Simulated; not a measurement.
Input:

Input:
```yaml
crystal:
  periodic: [false, false, false]
  atoms:
    - {symbol: O, position_ang: [1.20658869, 0.36799909, 0.00068002]}
    - {symbol: C, position_ang: [0.00698858, 0.45955660, 0.00422978]}
    - {symbol: H, position_ang: [-0.47792835, 1.45963378, 0.01456184]}
    - {symbol: C, position_ang: [-0.93985031, -0.70428260, -0.00438795]}
    - {symbol: H, position_ang: [-0.39648042, -1.64711033, -0.01432287]}
    - {symbol: H, position_ang: [-1.58858758, -0.65218542, 0.87499826]}
    - {symbol: H, position_ang: [-1.59254277, -0.63597468, -0.87972837]}
basis:
  gaussian:
    orbitals: def2-TZVP
magnetization: {spin_polarized: false}
correlation: {method: mp2, electrons: outside_noble_gas}
relax: {f_tol: 0.003, max_steps: 100}
```

Predict the final energy.

-153.53423 Eh (MP2/def2-TZVP). The basis has 117 functions. The run takes very roughly 28 core-seconds.
